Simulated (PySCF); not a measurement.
C2H4N, quartet, at a GFN2-xTB geometry of the parent state (a state made from the parent by changing its charge; the spin is typed, not shown lowest).

Input for PySCF:
```python
from pyscf import gto, scf, dft

mol = gto.M(
    atom='''
C    -0.160795   -0.431240    0.824969
N    -0.046902    0.846065    0.038230
C    -0.061193   -0.431578   -0.659590
H     0.898577    1.261865    0.003894
H    -0.963438   -0.593265   -1.266615
H     0.877753   -0.710369    1.244313
H     0.847354   -0.703781   -1.241476
''',
    basis='6-31g**',
    charge=0,
    spin=3,
    verbose=4,
)

mf = dft.ROKS(mol)
mf.xc = 'lda,vwn'
mf.kernel()
```

Question: What is the computed nuclear repulsion energy (SVWN5/6-31G** in PySCF)?

Answer: 68.6225 Eh

Question: What is the computed number of basis functions (SVWN5/6-31G**)?

Answer: 62

Question: Predict the Mulliken (on the basis functions themselves) charges in atom order from SVWN5/6-31G**.

Answer: C1 0.02, N2 -0.07, C3 -0.19, H4 -0.09, H5 0.23, H6 0.03, H7 0.07

Question: What is the computed dipole moment (SVWN5/6-31G**)?

Answer: 2.33 D

These values belong to the state on which the SCF converged, which isn't shown to be the lowest.
